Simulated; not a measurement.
C3H4FN, SMILES `CC(F)=C=N`. Total charge 0; spin multiplicity 1. Geometry: relaxed with PBE0-D4/def2-TZVP. It is one conformer, not always the lowest.

```xyz
9

C    -0.831   -0.196   -0.980
C    -0.381    0.014    0.414
F    -1.372    0.226    1.313
C     0.860    0.035    0.833
N     2.016   -0.094    1.214
H     0.025   -0.362   -1.634
H    -1.386    0.673   -1.345
H    -1.488   -1.069   -1.040
H     2.557    0.773    1.225
```

(1) What is the dipole moment at ωB97M-V/def2-TZVPP? (Estimate.)

(2) And with PBE, r2SCAN, B3LYP? (Estimate.)

(3) Give the Mulliken charges with ωB97M-V, r2SCAN, B3LYP in def2-TZVPP. (Estimate.)

Answers

(1) The calculation gave: 2.13 D, with components (0.50, 1.11, -1.75) D in this frame, pointing from negative to positive charge.

(2) Computed: PBE 2.01 D, r2SCAN 2.08 D, B3LYP 2.12 D.

(3) The calculation gave: 
```
atom  ωB97M-V  r2SCAN  B3LYP
  C1    -0.28   -0.11  -0.24
  C2     0.14    0.17   0.16
  F3    -0.21   -0.22  -0.22
  C4     0.06    0.05   0.02
  N5    -0.20   -0.25  -0.19
  H6     0.10    0.05   0.09
  H7     0.11    0.06   0.10
  H8     0.12    0.06   0.10
  H9     0.16    0.19   0.18
```

B3LYP here is the variant with VWN-RPA as its local correlation; programs differ in this.

Wall times of runs on this molecule (9 atoms): PBE0-D4/def2-TZVPP single point, 2.8 s; B97M-V/def2-TZVPP single point, 10 s; wB97M-V/def2-TZVPP single point, 12 s; PBE0-D4/def2-TZVP relaxation, 37 s; PBE0-D4/def2-TZVP vibrational analysis, 2.3 min. They ran on 2 threads of Arm Neoverse V2. The hosts were shared, so the times are rough. The program was a development build.
